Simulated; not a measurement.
The input, for the program:

```yaml
crystal:
  periodic: [false, false, false]
  atoms:
    - {symbol: W, position_ang: [0.000000, 0.000000, 0.000000]}
    - {symbol: Cl, position_ang: [0.000000, 0.000000, 2.083600]}
basis:
  gaussian: {orbitals: def2-SVP}
total_charge: 1
magnetization: {spin_polarized: true, initial_magnetization: 2}
correlation: {method: ccsdt_q, electrons: outside_noble_gas}
```

```sh
$ dft run in.yaml --threads 2 --pin off --events-out ev --progress --plain --max-ram 24576MiB --backend cuda --devices 0, --max-vram 18GiB
```

Output:

```
860 factors; integrals over basis functions are off by at most 1.7e-7 eV
mean field evaluation 1: about -14294.1002 eV, gradient 1.9e1 eV
mean field evaluation 2: about -14294.1094 eV, gradient 1.9e1 eV
mean field evaluation 4: about -14296.5839 eV, gradient 2.6e0 eV
mean field evaluation 8: about -14296.8217 eV, gradient 2.8e-1 eV
mean field evaluation 16: about -14296.9030 eV, gradient 6.5e-1 eV
mean field evaluation 32: about -14297.5371 eV, gradient 1.2e-5 eV
mean field evaluation 64: about -14291.8074 eV, gradient 6.6e0 eV
mean field evaluation 96: about -14296.8256 eV, gradient 1.1e-5 eV
mean field evaluation 128: about -14296.8388 eV, gradient 1.0e-1 eV
mean field evaluation 160: about -14296.9044 eV, gradient 2.4e0 eV
...
cycle  39  -7.26358189 eV  change   -1.5e-6 eV  update   2.6e-6
cycle  40  -7.26358247 eV  change   -5.7e-7 eV  update   2.2e-6
cycle  41  -7.26358389 eV  change   -1.4e-6 eV  update   1.8e-6
cycle  42  -7.26358583 eV  change   -1.9e-6 eV  update   1.3e-6
cycle  43  -7.26358678 eV  change   -9.5e-7 eV  update   9.2e-7
cycle  44  -7.26358827 eV  change   -1.5e-6 eV  update   7.5e-7
cycle  45  -7.26358968 eV  change   -1.4e-6 eV  update   5.5e-7
cycle  46  -7.26358990 eV  change   -2.1e-7 eV  update   3.2e-7
cycle  47  -7.26359014 eV  change   -2.4e-7 eV  update   2.4e-7
cycle  48  -7.26358998 eV  change    1.6e-7 eV  update   2.0e-7
perturbative correction -0.07334126 eV, -0.0026952417 hartree
WARN: the results are in doubt because among natural orbitals full CI differs from the method by +1.503 eV
Total energy: -14304.94778507 eV, -525.6971348596 hartree
In doubt: among natural orbitals full CI differs from the method by +1.503 eV
```

Ran on 2 threads of AMD EPYC 7R13 with a shared H100 80 GB, shared host: 32 s wall, 0.86 GiB peak host memory.
